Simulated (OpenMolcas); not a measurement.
# triplet AlCl: levels of theory compared

We compute a comparison of 3 runs (U-r2SCAN/STO-3G, UM06-2X/STO-3G, ROCCSD(T)/STO-3G) of triplet AlCl. 

Program for the calculation: OpenMolcas 26.06.

## Step 1: The structure to begin with

The species is AlCl (2 atoms), meant as a triplet with charge 0. SMILES of the parent species: `[Al][Cl]`. The bond length is the one measured for the parent species. That shape belongs to the parent species and isn't relaxed for this state.

Bond lengths: Al1–Cl2 2.130 Å.

## Step 2: A single-point energy at U-r2SCAN/STO-3G (run 1)

File run.inp:

```
* AlCl Kohn-Sham DFT

&GATEWAY
  BASLIB
  $CurrDir
  COORD
  2
  angstrom
  Al       0.000000       0.000000       0.000000
  Cl       0.000000       0.000000       2.130113
  BASIS
  STO-3G
  GROUP
  NoSym

&SEWARD
  GRIDINPUT
  Grid=UltraFine
  End of Grid

&SCF
  UHF
  SPIN
  3
  KSDFT
  2
  1.0 MGGA_X_R2SCAN
  1.0 MGGA_C_R2SCAN
  THRESHOLDS
  1e-10 1e-07 1e-07 1e-05
  PRORBITALS
  1 1
```

The basis set STO-3G is read from a file made from the Basis Set Exchange's data (not shown).

Run with:

```bash
$ export MOLCAS_MEM=1860
$ pymolcas run.inp > run.log
```

What it wrote:

```text
--- Start Module: gateway ---
[...]
--- Stop Module: gateway /rc=_RC_ALL_IS_WELL_ ---
--- Start Module: seward ---
[...]
      Basis functions           18
--- Stop Module: seward /rc=_RC_ALL_IS_WELL_ ---
--- Start Module: scf ---
[...]
       Convergence after  43 Iterations
[...]
::    Total KS-DFT energy                            -694.5335165287
[...]
      Total spin, S                                     1.0005709136
[...]
      Total electronic charge=   30.000000
      Total            charge=   -0.000000
[...]
      Dipole Moment (debye):
      Origin of the operator (angstrom)=    0.0000    0.0000    1.2024
                   X= -3.3063E-14               Y= -1.6231E-14               Z= -4.4489E+00           Total=  4.4489E+00
      Quadrupole Moment (debye*angstrom):
[...]
--- Stop Module: scf /rc=_RC_ALL_IS_WELL_ ---
[...]
```

Run time: 11 s. Hardware: 1 thread of Arm Neoverse V1, shared host; peak memory 0.37 GiB.

## Step 3: The energy at UM06-2X/STO-3G (run 2)

File run.input:

```
>>> EXPORT MOLCAS_PRINT=2

&GATEWAY
 BasLib = $CurrDir
 Coord
 2
 angstrom
 Al       0.000000       0.000000       0.000000
 Cl       0.000000       0.000000       2.130113
 Basis = STO-3G
 Group = NoSym

&SEWARD
 GridInput
 Grid=UltraFine
 End of Grid

&SCF
 UHF
 Spin = 3
 KSDFT = M062X
 Thresholds = 1e-10 1e-07 1e-07 1e-05
 PrOrbitals = 1 1
```

The basis set STO-3G is read from a file made from the Basis Set Exchange's data (not shown).

Run with:

```bash
$ export MOLCAS_MEM=1860
$ pymolcas run.input > run.log
```

What it wrote:

```text
--- Start Module: gateway ---
[...]
--- Stop Module: gateway /rc=_RC_ALL_IS_WELL_ ---
--- Start Module: seward ---
[...]
      Basis functions           18
--- Stop Module: seward /rc=_RC_ALL_IS_WELL_ ---
--- Start Module: scf ---
[...]
       Convergence after  34 Iterations
[...]
::    Total KS-DFT energy                            -694.6040919697
[...]
      Total spin, S                                     1.0000906669
[...]
      Total electronic charge=   30.000000
      Total            charge=   -0.000000
[...]
      Dipole Moment (debye):
      Origin of the operator (angstrom)=    0.0000    0.0000    1.2024
                   X=  7.2996E-15               Y=  1.2033E-14               Z= -4.4746E+00           Total=  4.4746E+00
      Quadrupole Moment (debye*angstrom):
[...]
--- Stop Module: scf /rc=_RC_ALL_IS_WELL_ ---
[...]
```

Run time: 9.3 s. Hardware: 1 thread of Arm Neoverse V1, shared host; peak memory 0.37 GiB.

## Step 4: A single-point energy at ROCCSD(T)/STO-3G (run 3)

File run.input:

```
* AlCl CCSD(T)

&GATEWAY
 BasLib=$CurrDir
 Coord
 2
 angstrom
 Al       0.000000       0.000000       0.000000
 Cl       0.000000       0.000000       2.130113
 Basis=STO-3G
 Group=NoSym

&SEWARD

&SCF
 UHF
 Spin=3
 Thresholds=1e-10 1e-07 1e-07 1e-05
 PrOrbitals=1 1

&RASSCF
 FileOrb=$Project.UnaOrb
 Spin=3
 Nactel=2 0 0
 Inactive=14
 Ras2=2
 OutOrbitals=Canonical
 OrbListing=Nothing

&MOTRA
 JobIph
 Frozen=10

&CCSDT
 CCT
 Triples=3
 Iterations=80
 Accuracy=1e-08
 Extrapolation=5 4
```

The basis set STO-3G is read from a file made from the Basis Set Exchange's data (not shown).

Run with:

```bash
$ export MOLCAS_MEM=1860
$ pymolcas run.input > run.log
```

What it wrote:

```text
--- Start Module: gateway ---
[...]
--- Stop Module: gateway /rc=_RC_ALL_IS_WELL_ ---
[...]
      Basis functions           18
[...]
       Convergence after  20 Iterations
[...]
::    Total SCF energy                               -693.5136471584
[...]
      Total spin, S                                     1.0002634871
[...]
      Number of active orbitals                  2
[...]
      Spin quantum number                      1.0
[...]
      Active orbitals                            2
[...]
      Number of CSFs                             1
[...]
      Number of root(s) required                 1
[...]
      Convergence after  7 iterations
[...]
      printout of CI-coefficients larger than  0.05 for root  1
      energy=    -693.513438
      conf/sym  11     Coeff  Weight
             1  uu   1.00000 1.00000
      Natural orbitals and occupation numbers for root  1
      sym 1:   1.000000   1.000000
      ************************************************************************************************************************
      *                                                    Final results                                                     *
[...]
::    RASSCF root number  1 Total energy:   -693.51343844
[...]
      Total electronic charge=   30.000000
      Total            charge=   -0.000000
[...]
      Dipole Moment (debye):
      Origin of the operator (angstrom)=    0.0000    0.0000    1.2024
                   X=  2.0861E-13               Y=  1.3200E-13               Z= -5.1684E+00           Total=  5.1684E+00
      Quadrupole Moment (debye*angstrom):
[...]
--- Start Module: motra ---
[...]
      *** WARNING: Default frozen orbitals is overwritten by user input.
      *** Default values:   7
[...]
--- Stop Module: motra /rc=_RC_ALL_IS_WELL_ ---
--- Start Module: ccsdt ---
[...]
      Convergence after                    13  Iterations
      Total energy (diff) :    -693.52582847      -0.00000001
[...]
 METHOD                       : CCSD+T(CCSD)+<T3(1)WT1>+<T3(1)UT2> = CCSD(T)
[...]
       CCSD     =      -693.5258284711321
[...]
--- Stop Module: ccsdt /rc=_RC_ALL_IS_WELL_ ---
[...]
```

Run time: 2.7 s. Hardware: 1 thread of Arm Neoverse V1, shared host; peak memory 0.37 GiB.

## Step 5: All runs side by side

| run | level | integration grid | frozen core orbitals | energy (Eh) | dipole moment (D) | ⟨S²⟩ | wall time |
| --- | --- | --- | --- | --- | --- | --- | --- |
| 1 | U-r2SCAN/STO-3G | UltraFine | – | -694.533517 | 4.45 | 2.002 | 11 s |
| 2 | UM06-2X/STO-3G | UltraFine | – | -694.604092 | 4.47 | 2.000 | 9.3 s |
| 3 | ROCCSD(T)/STO-3G | – | 10 | -693.526275 | – | – | 2.7 s |

## Step 6: Summary of results

```
             quantity          value
  run 3: total energy  -693.52627 Eh
run 3: (T) correction      -0.45 mEh
```

What this shows: Totals of different functionals can't be ranked against each other. In runs 1, 2, 3 the basis is minimal, so the values are rough. All runs together took 23 s, the longest 11 s.
